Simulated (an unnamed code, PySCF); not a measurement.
Wanted: the gas-phase enthalpy of formation of FC(F)CC(F)(F)F [1,1,1,3,3-pentafluoropropane] at 298 K. Reaction (SMILES): FC(F)CC(F)(F)F + 6 C (CH4) -> 2 CC (C2H6) [ethane] + 5 CF (CH3F); bond separation energy.

Each molecule is optimised on its own at B3LYP-D3(BJ)/def2-TZVP (unnamed code), one conformer each, not searched for the lowest. Correlated levels leave the core frozen unless marked. Open shells are spin-unrestricted. Spin-orbit coupling is left out. Non-relativistic. CBS marks a two-point X^-3 extrapolation of the correlation energy; Hartree-Fock from the larger set. [CCSD(T)-MP2]/basis is that difference in the basis named. Thermal terms are rigid-rotor harmonic-oscillator values from B3LYP-D3(BJ) frequencies (unnamed code or PySCF) at 298.15 K and 1 atm. 1 Eh = 627.5095 kcal/mol. PBE is always shown; the other two functionals were drawn at random. The atomisation route leaves out scalar relativity and anharmonic zero-point terms, the atoms' spin-orbit terms, and in the frozen-core level the core correlation. Atomic data: G2/97 table in ASE.

Tabulated enthalpies of formation of the partners: C (CH4) -17.8 kcal/mol, ATcT 1.112; CC (C2H6) -20.0 kcal/mol, ATcT 1.112; CF (CH3F) -56.5 kcal/mol, ATcT 1.112.

```
level                                                       computed ΔH of the reaction (kcal/mol)  ΔHf by atomisation and measured atoms (kcal/mol)
----------------------------------------------------------  --------------------------------------  ------------------------------------------------
PBE/def2-TZVPD (unnamed code)                                                                       60.9                                            -320.5
B3LYP-D3(BJ)/def2-TZVPD (unnamed code + dftd3)                                                      58.0                                            -272.2
wB97M-V/def2-TZVPD (unnamed code)                                                                   64.5                                            -283.7
RI-MP2/CBS(cc-pVTZ,cc-pVQZ)+[CCSD(T)-MP2]/cc-pVTZ (unnamed code)                                    63.7                                            -281.1
```

**Question.** Derive ΔHf from the reaction at each level, and compare how far the levels part by the two routes.

**Answer.** 
The partners sum to -215.7 kcal/mol (products minus other reactants), so ΔHf = (-215.7 - ΔH):
- PBE/def2-TZVPD: -276.6
- B3LYP-D3(BJ)/def2-TZVPD: -273.7
- wB97M-V/def2-TZVPD: -280.2
- RI-MP2/CBS(cc-pVTZ,cc-pVQZ)+[CCSD(T)-MP2]/cc-pVTZ: -279.4
All levels span 6.5 kcal/mol by the reaction and 48.3 by atomisation; without PBE they span 6.5 and 11.5. The target has no sound value in the tables used.
